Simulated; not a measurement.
A run for the program: R-r2SCAN/def2-TZVPPD on C2H4 (SMILES C=C) with ghost functions, monomers drawn apart or pushed together. Files ending in .json are basis or fitting sets from the Basis Set Exchange.

Input:
```yaml
crystal:
  periodic: [false, false, false]
  atoms:
    - {symbol: C, position_ang: [0.24603906, 0.63662033, -0.02648911]}
    - {symbol: C, position_ang: [-0.24825794, -0.56693527, 0.22071300]}
    - {symbol: H, position_ang: [-0.38747042, 1.51424356, -0.07164536]}
    - {symbol: H, position_ang: [1.30483496, 0.79460612, -0.19279116]}
    - {symbol: H, position_ang: [0.38520569, -1.44428183, 0.26874276]}
    - {symbol: H, position_ang: [-1.30628034, -0.72486553, 0.39055192]}
basis:
  gaussian:
    orbitals: def2-TZVPPD.json
    ghost_atoms:
      - {symbol: C, position_ang: [0.34879218, 0.63337037, 5.18395588]}
      - {symbol: C, position_ang: [-0.34520979, -0.72248505, 5.10263662]}
      - {symbol: H, position_ang: [1.32095689, 0.55277832, 5.67480063]}
      - {symbol: H, position_ang: [-0.24761097, 1.35148174, 5.75066188]}
      - {symbol: H, position_ang: [0.51226605, 1.04742872, 4.18781214]}
      - {symbol: H, position_ang: [0.24964599, -1.43699903, 4.53062918]}
      - {symbol: H, position_ang: [-1.31690741, -0.64037766, 4.61191277]}
      - {symbol: H, position_ang: [-0.50996703, -1.14698032, 6.09521840]}
hamiltonian:
  xc: {name: r2SCAN}
scf: {lower_state_search: off}
```

Output:

```
WARN dft: RAYON_NUM_THREADS=1 ignored (pool sized by the plan → 1); use --threads N
Functional definition: r2SCAN
these checks for a lower state are left out or cut short: stability, starts, cluster_reference, orbital_swaps, neighbouring_geometries, increment
integrals: 0.19 GiB planned
1208 factors; their error is unknown
mean field: 1.64 GiB planned
mean field evaluation 1: about -2131.3691 eV, gradient 5.2e1 eV
mean field evaluation 2: about -2127.4962 eV, gradient 6.3e1 eV
mean field evaluation 4: about -2137.8179 eV, gradient 5.6e-1 eV
mean field evaluation 8: about -2137.8217 eV, gradient 6.7e-2 eV
mean field evaluation 16: about -2137.7972 eV, gradient 2.6e-6 eV
mean field -2137.79718336 eV, -78.5625974376 hartree, gradient 3.0e-6 eV, S^2 0.000000; 0 other end points of the search recorded, 0 dependent functions left out
reference -2137.79719479 eV, -78.5625978577 hartree; 8, 8 occupied and 310, 310 virtual orbitals, 1208 factors
Total energy: -2137.79719479 eV, -78.5625978577 hartree
Checks for a lower state left out: stability, starts, cluster_reference, orbital_swaps, neighbouring_geometries, increment
```

The calculation finished and met its thresholds.

Cost: very roughly 3.0 core-seconds.
